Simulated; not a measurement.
Harmonic vibrations of `CCP(C)C` by finite differences.

```yaml
crystal:
  periodic: [false, false, false]
  atoms:
    - {symbol: C, position_ang: [0.728526, 1.227099, -1.681177]}
    - {symbol: C, position_ang: [0.756128, -0.046019, -0.849971]}
    - {symbol: P, position_ang: [-0.887069, -0.461774, -0.115864]}
    - {symbol: C, position_ang: [-0.391464, -1.910890, 0.901986]}
    - {symbol: C, position_ang: [-0.976344, 0.812208, 1.208533]}
    - {symbol: H, position_ang: [1.695951, 1.411184, -2.154690]}
    - {symbol: H, position_ang: [0.494253, 2.100743, -1.068120]}
    - {symbol: H, position_ang: [-0.025213, 1.166185, -2.470047]}
    - {symbol: H, position_ang: [1.507751, 0.024657, -0.054535]}
    - {symbol: H, position_ang: [1.037791, -0.896714, -1.479378]}
    - {symbol: H, position_ang: [-1.227241, -2.214730, 1.535843]}
    - {symbol: H, position_ang: [-0.149905, -2.751184, 0.247471]}
    - {symbol: H, position_ang: [0.473597, -1.696777, 1.537072]}
    - {symbol: H, position_ang: [-0.063020, 0.848904, 1.810683]}
    - {symbol: H, position_ang: [-1.822019, 0.591369, 1.863463]}
    - {symbol: H, position_ang: [-1.151720, 1.795738, 0.768730]}
basis:
  gaussian: {orbitals: def2-TZVP}
hamiltonian: {xc: pbe0, dispersion: d4}
phonons: {temperatures: {t_min: 298.15, t_max: 900, t_step: 200}}
```

```sh
$ dft run in.yaml --threads 4 --pin off --events-out ev --progress --plain --max-ram 11315MiB
```

It prints (some lines left out):

```
Functional definition: PBE0
mean field -13609.69512499 eV, -500.1470708605 hartree, gradient 1.4e-5 eV, S^2 0.000000; 0 other end points of the search recorded, 0 dependent functions left out
mean field -13609.69496939 eV, -500.1470651425 hartree, gradient 2.1e-6 eV, S^2 0.000000; 0 other end points of the search recorded, 0 dependent functions left out
mean field -13609.69493612 eV, -500.1470639200 hartree, gradient 2.1e-6 eV, S^2 0.000000; 0 other end points of the search recorded, 0 dependent functions left out
mean field -13609.69499927 eV, -500.1470662405 hartree, gradient 2.1e-6 eV, S^2 0.000000; 0 other end points of the search recorded, 0 dependent functions left out
mean field -13609.69494543 eV, -500.1470642620 hartree, gradient 2.1e-6 eV, S^2 0.000000; 0 other end points of the search recorded, 0 dependent functions left out
mean field -13609.69492919 eV, -500.1470636653 hartree, gradient 2.1e-6 eV, S^2 0.000000; 0 other end points of the search recorded, 0 dependent functions left out
mean field -13609.69499447 eV, -500.1470660641 hartree, gradient 2.1e-6 eV, S^2 0.000000; 0 other end points of the search recorded, 0 dependent functions left out
mean field -13609.69502144 eV, -500.1470670552 hartree, gradient 2.1e-6 eV, S^2 0.000000; 0 other end points of the search recorded, 0 dependent functions left out
mean field -13609.69497112 eV, -500.1470652062 hartree, gradient 2.1e-6 eV, S^2 0.000000; 0 other end points of the search recorded, 0 dependent functions left out
mean field -13609.69497312 eV, -500.1470652794 hartree, gradient 2.1e-6 eV, S^2 0.000000; 0 other end points of the search recorded, 0 dependent functions left out
mean field -13609.69497864 eV, -500.1470654825 hartree, gradient 2.1e-6 eV, S^2 0.000000; 0 other end points of the search recorded, 0 dependent functions left out
mean field -13609.69495008 eV, -500.1470644330 hartree, gradient 2.1e-6 eV, S^2 0.000000; 0 other end points of the search recorded, 0 dependent functions left out
mean field -13609.69499495 eV, -500.1470660819 hartree, gradient 2.1e-6 eV, S^2 0.000000; 0 other end points of the search recorded, 0 dependent functions left out
mean field -13609.69502120 eV, -500.1470670463 hartree, gradient 2.1e-6 eV, S^2 0.000000; 0 other end points of the search recorded, 0 dependent functions left out
mean field -13609.69507234 eV, -500.1470689260 hartree, gradient 2.1e-6 eV, S^2 0.000000; 0 other end points of the search recorded, 0 dependent functions left out
mean field -13609.69502479 eV, -500.1470671784 hartree, gradient 2.1e-6 eV, S^2 0.000000; 0 other end points of the search recorded, 0 dependent functions left out
mean field -13609.69505671 eV, -500.1470683515 hartree, gradient 2.1e-6 eV, S^2 0.000000; 0 other end points of the search recorded, 0 dependent functions left out
mean field -13609.69504793 eV, -500.1470680287 hartree, gradient 2.1e-6 eV, S^2 0.000000; 0 other end points of the search recorded, 0 dependent functions left out
mean field -13609.69503920 eV, -500.1470677079 hartree, gradient 2.1e-6 eV, S^2 0.000000; 0 other end points of the search recorded, 0 dependent functions left out
mean field -13609.69496591 eV, -500.1470650146 hartree, gradient 2.1e-6 eV, S^2 0.000000; 0 other end points of the search recorded, 0 dependent functions left out
mean field -13609.69496550 eV, -500.1470649995 hartree, gradient 2.1e-6 eV, S^2 0.000000; 0 other end points of the search recorded, 0 dependent functions left out
mean field -13609.69495329 eV, -500.1470645509 hartree, gradient 2.1e-6 eV, S^2 0.000000; 0 other end points of the search recorded, 0 dependent functions left out
mean field -13609.69503165 eV, -500.1470674304 hartree, gradient 2.1e-6 eV, S^2 0.000000; 0 other end points of the search recorded, 0 dependent functions left out
mean field -13609.69499538 eV, -500.1470660977 hartree, gradient 2.1e-6 eV, S^2 0.000000; 0 other end points of the search recorded, 0 dependent functions left out
mean field -13609.69495756 eV, -500.1470647079 hartree, gradient 2.1e-6 eV, S^2 0.000000; 0 other end points of the search recorded, 0 dependent functions left out
mean field -13609.69494438 eV, -500.1470642233 hartree, gradient 2.1e-6 eV, S^2 0.000000; 0 other end points of the search recorded, 0 dependent functions left out
mean field -13609.69498070 eV, -500.1470655582 hartree, gradient 2.1e-6 eV, S^2 0.000000; 0 other end points of the search recorded, 0 dependent functions left out
mean field -13609.69500766 eV, -500.1470665491 hartree, gradient 2.1e-6 eV, S^2 0.000000; 0 other end points of the search recorded, 0 dependent functions left out
mean field -13609.69496160 eV, -500.1470648562 hartree, gradient 2.1e-6 eV, S^2 0.000000; 0 other end points of the search recorded, 0 dependent functions left out
mean field -13609.69502150 eV, -500.1470670573 hartree, gradient 2.1e-6 eV, S^2 0.000000; 0 other end points of the search recorded, 0 dependent functions left out
mean field -13609.69495416 eV, -500.1470645829 hartree, gradient 2.1e-6 eV, S^2 0.000000; 0 other end points of the search recorded, 0 dependent functions left out
mean field -13609.69504689 eV, -500.1470679905 hartree, gradient 2.1e-6 eV, S^2 0.000000; 0 other end points of the search recorded, 0 dependent functions left out
mean field -13609.69503415 eV, -500.1470675225 hartree, gradient 2.1e-6 eV, S^2 0.000000; 0 other end points of the search recorded, 0 dependent functions left out
mean field -13609.69511200 eV, -500.1470703833 hartree, gradient 2.1e-6 eV, S^2 0.000000; 0 other end points of the search recorded, 0 dependent functions left out
[...]
mean field -13609.69510481 eV, -500.1470701191 hartree, gradient 2.1e-6 eV, S^2 0.000000; 0 other end points of the search recorded, 0 dependent functions left out
mean field -13609.69510976 eV, -500.1470703010 hartree, gradient 2.1e-6 eV, S^2 0.000000; 0 other end points of the search recorded, 0 dependent functions left out
mean field -13609.69505015 eV, -500.1470681103 hartree, gradient 2.1e-6 eV, S^2 0.000000; 0 other end points of the search recorded, 0 dependent functions left out
mean field -13609.69506705 eV, -500.1470687316 hartree, gradient 2.1e-6 eV, S^2 0.000000; 0 other end points of the search recorded, 0 dependent functions left out
mean field -13609.69508255 eV, -500.1470693009 hartree, gradient 2.1e-6 eV, S^2 0.000000; 0 other end points of the search recorded, 0 dependent functions left out
mean field -13609.69507501 eV, -500.1470690240 hartree, gradient 2.1e-6 eV, S^2 0.000000; 0 other end points of the search recorded, 0 dependent functions left out
mean field -13609.69505643 eV, -500.1470683412 hartree, gradient 2.1e-6 eV, S^2 0.000000; 0 other end points of the search recorded, 0 dependent functions left out
mean field -13609.69505629 eV, -500.1470683359 hartree, gradient 2.1e-6 eV, S^2 0.000000; 0 other end points of the search recorded, 0 dependent functions left out
mean field -13609.69509751 eV, -500.1470698508 hartree, gradient 2.1e-6 eV, S^2 0.000000; 0 other end points of the search recorded, 0 dependent functions left out
mean field -13609.69511891 eV, -500.1470706374 hartree, gradient 2.1e-6 eV, S^2 0.000000; 0 other end points of the search recorded, 0 dependent functions left out
mean field -13609.69508689 eV, -500.1470694607 hartree, gradient 2.1e-6 eV, S^2 0.000000; 0 other end points of the search recorded, 0 dependent functions left out
mean field -13609.69507822 eV, -500.1470691421 hartree, gradient 2.1e-6 eV, S^2 0.000000; 0 other end points of the search recorded, 0 dependent functions left out
mean field -13609.69504324 eV, -500.1470678563 hartree, gradient 2.1e-6 eV, S^2 0.000000; 0 other end points of the search recorded, 0 dependent functions left out
mean field -13609.69505566 eV, -500.1470683130 hartree, gradient 2.1e-6 eV, S^2 0.000000; 0 other end points of the search recorded, 0 dependent functions left out
mean field -13609.69511774 eV, -500.1470705942 hartree, gradient 2.1e-6 eV, S^2 0.000000; 0 other end points of the search recorded, 0 dependent functions left out
mean field -13609.69510612 eV, -500.1470701671 hartree, gradient 2.1e-6 eV, S^2 0.000000; 0 other end points of the search recorded, 0 dependent functions left out
mean field -13609.69509646 eV, -500.1470698123 hartree, gradient 2.1e-6 eV, S^2 0.000000; 0 other end points of the search recorded, 0 dependent functions left out
mean field -13609.69507559 eV, -500.1470690454 hartree, gradient 2.1e-6 eV, S^2 0.000000; 0 other end points of the search recorded, 0 dependent functions left out
mean field -13609.69505157 eV, -500.1470681627 hartree, gradient 2.1e-6 eV, S^2 0.000000; 0 other end points of the search recorded, 0 dependent functions left out
mean field -13609.69506264 eV, -500.1470685694 hartree, gradient 2.1e-6 eV, S^2 0.000000; 0 other end points of the search recorded, 0 dependent functions left out
mean field -13609.69511456 eV, -500.1470704775 hartree, gradient 2.1e-6 eV, S^2 0.000000; 0 other end points of the search recorded, 0 dependent functions left out
mean field -13609.69510195 eV, -500.1470700140 hartree, gradient 2.1e-6 eV, S^2 0.000000; 0 other end points of the search recorded, 0 dependent functions left out
mean field -13609.69508634 eV, -500.1470694404 hartree, gradient 2.1e-6 eV, S^2 0.000000; 0 other end points of the search recorded, 0 dependent functions left out
mean field -13609.69507249 eV, -500.1470689313 hartree, gradient 2.1e-6 eV, S^2 0.000000; 0 other end points of the search recorded, 0 dependent functions left out
mean field -13609.69509975 eV, -500.1470699330 hartree, gradient 2.1e-6 eV, S^2 0.000000; 0 other end points of the search recorded, 0 dependent functions left out
mean field -13609.69511898 eV, -500.1470706397 hartree, gradient 2.1e-6 eV, S^2 0.000000; 0 other end points of the search recorded, 0 dependent functions left out
mean field -13609.69504579 eV, -500.1470679502 hartree, gradient 2.1e-6 eV, S^2 0.000000; 0 other end points of the search recorded, 0 dependent functions left out
mean field -13609.69503037 eV, -500.1470673836 hartree, gradient 2.1e-6 eV, S^2 0.000000; 0 other end points of the search recorded, 0 dependent functions left out
mean field -13609.69510625 eV, -500.1470701722 hartree, gradient 2.1e-6 eV, S^2 0.000000; 0 other end points of the search recorded, 0 dependent functions left out
mean field -13609.69508721 eV, -500.1470694724 hartree, gradient 2.1e-6 eV, S^2 0.000000; 0 other end points of the search recorded, 0 dependent functions left out
Total energy: -13609.98891282 eV, -500.1578673643 hartree
Atom 0 at     0.728526     1.227099    -1.681177 Å, force    -0.000238     0.001468    -0.000056 eV/Å
Atom 1 at     0.756128    -0.046019    -0.849971 Å, force     0.001171    -0.000942    -0.001777 eV/Å
Atom 2 at    -0.887069    -0.461774    -0.115864 Å, force    -0.001922     0.000059    -0.000857 eV/Å
Atom 3 at    -0.391464    -1.910890     0.901986 Å, force     0.000615    -0.000540     0.000425 eV/Å
Atom 4 at    -0.976344     0.812208     1.208533 Å, force     0.000363    -0.000036     0.000465 eV/Å
Atom 5 at     1.695951     1.411184    -2.154690 Å, force    -0.000046    -0.000400     0.000697 eV/Å
Atom 6 at     0.494253     2.100743    -1.068120 Å, force     0.000485     0.001662    -0.000557 eV/Å
Atom 7 at    -0.025213     1.166185    -2.470047 Å, force    -0.000137    -0.001134     0.000248 eV/Å
Atom 8 at     1.507751     0.024657    -0.054535 Å, force    -0.000475    -0.000234    -0.000340 eV/Å
Atom 9 at     1.037791    -0.896714    -1.479378 Å, force     0.001181    -0.001205     0.000190 eV/Å
Atom 10 at    -1.227241    -2.214730     1.535843 Å, force    -0.000087     0.000197    -0.000586 eV/Å
Atom 11 at    -0.149905    -2.751184     0.247471 Å, force    -0.000139     0.000605     0.000396 eV/Å
Atom 12 at     0.473597    -1.696777     1.537072 Å, force     0.000296    -0.000252    -0.000087 eV/Å
Atom 13 at    -0.063020     0.848904     1.810683 Å, force    -0.000558     0.000014     0.000546 eV/Å
Atom 14 at    -1.822019     0.591369     1.863463 Å, force     0.000336     0.000233     0.000539 eV/Å
Atom 15 at    -1.151720     1.795738     0.768730 Å, force    -0.000846     0.000503     0.000753 eV/Å
Dipole moment:     0.218568     0.023077     0.153122 e Å
Vibrations: 85.86 180.22 190.78 195.46 215.70 249.20 298.69 341.42 651.16 703.26 725.36 740.23 816.87 863.31 896.10 955.85 999.76 1022.76 1069.28 1262.74 1273.25 1300.59 1317.46 1403.40 1446.26 1451.26 1456.36 1460.90 1466.66 1490.46 1496.03 3026.92 3034.82 3036.35 3047.85 3079.11 3118.03 3121.94 3122.40 3123.68 3138.04 3140.43 cm⁻¹, zero-point energy 3.844516 eV
```

It took 4.2 min on 4 threads of an Arm Neoverse V2 on a shared host, with 0.69 GiB of host memory at the peak.
